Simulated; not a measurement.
The input, for the program:

```yaml
crystal:
  periodic: [false, false, false]
  atoms:
    - {symbol: P, position_ang: [0.000000, 0.000000, 0.000000]}
    - {symbol: H, position_ang: [0.000000, 0.000000, 1.776000]}
basis:
  gaussian: {orbitals: aug-cc-pVDZ}
total_charge: -1
magnetization: {spin_polarized: false, initial_magnetization: 1}
correlation: {method: bccd_t, electrons: outside_noble_gas}
```

```sh
$ dft run in.yaml --threads 1 --pin off --events-out ev --progress --plain --max-ram 4096MiB --backend cpu
```

Roughly how long does this take on 1 thread of AMD EPYC 7R13, shared host, and how much host memory?

1.6 s wall and 0.14 GiB.

```
365 factors; integrals over basis functions are off by at most 1.5e-3 eV
mean field evaluation 1: about -9284.9931 eV, gradient 1.1e1 eV
mean field evaluation 2: about -9284.9925 eV, gradient 1.1e1 eV
mean field evaluation 4: about -9285.9536 eV, gradient 1.1e0 eV
mean field evaluation 8: about -9285.9653 eV, gradient 1.1e-3 eV
mean field evaluation 16: about -9273.7492 eV, gradient 2.4e1 eV
mean field evaluation 32: about -9274.3191 eV, gradient 2.3e1 eV
mean field evaluation 64: about -9285.9410 eV, gradient 1.0e0 eV
mean field evaluation 96: about -9279.8004 eV, gradient 1.1e-2 eV
mean field evaluation 128: about -9282.7396 eV, gradient 1.1e-2 eV
mean field evaluation 160: about -9285.9650 eV, gradient 3.0e-1 eV
mean field evaluation 192: about -9283.1018 eV, gradient 1.2e-3 eV
mean field evaluation 224: about -9281.4826 eV, gradient 5.3e-3 eV
mean field evaluation 256: about -9282.7395 eV, gradient 6.0e-3 eV
mean field -9285.96530276 eV, -341.2529306230 hartree, gradient 2.8e-6 eV, S^2 0.750000; 7 other end points of the search recorded, 0 dependent functions left out
mean field evaluation 288: about -9285.9814 eV, gradient 1.6e0 eV
mean field evaluation 320: about -9284.5059 eV, gradient 2.3e0 eV
determinant -9285.96530276 eV, -341.2529306230 hartree, with singles and doubles -9290.01158594 eV, -341.4016287872 hartree
determinant -9283.10184961 eV, -341.1477006607 hartree, with singles and doubles -9287.12105001 eV, -341.2954035512 hartree
determinant -9282.73957284 eV, -341.1343872350 hartree, with singles and doubles -9286.74844577 eV, -341.2817105979 hartree
determinant -9279.80036413 eV, -341.0263733070 hartree, with singles and doubles -9283.90025924 eV, -341.1770416736 hartree
5 core orbitals not correlated: weight in the atoms' cores, before any rotation towards them, 1.000 or more for the frozen orbitals, at most 0.000 for the correlated occupied ones
reference -9285.96530276 eV, -341.2529306230 hartree; 4, 3 occupied and 27, 28 virtual orbitals, 365 factors
second order -3.31844429 eV of doubles, -0.06583194 eV of singles
cycle   1  -4.04385438 eV  change    2.4e-3 eV  update   3.6e-3
cycle   2  -4.04369910 eV  change    1.6e-4 eV  update   1.5e-3
cycle   3  -4.04330205 eV  change    4.0e-4 eV  update   9.5e-4
cycle   4  -4.04337042 eV  change   -6.8e-5 eV  update   4.5e-4
cycle   5  -4.04343244 eV  change   -6.2e-5 eV  update   1.8e-4
cycle   6  -4.04339804 eV  change    3.4e-5 eV  update   7.3e-5
cycle   7  -4.04339765 eV  change    3.9e-7 eV  update   3.4e-5
cycle   8  -4.04339924 eV  change   -1.6e-6 eV  update   1.3e-5
cycle   9  -4.04339699 eV  change    2.2e-6 eV  update   4.8e-6
perturbative correction -0.15590893 eV, -0.0057295474 hartree
Total energy: -9290.16460868 eV, -341.4072522692 hartree
```

For the same geometry and basis full CI lies 40.4 meV lower.
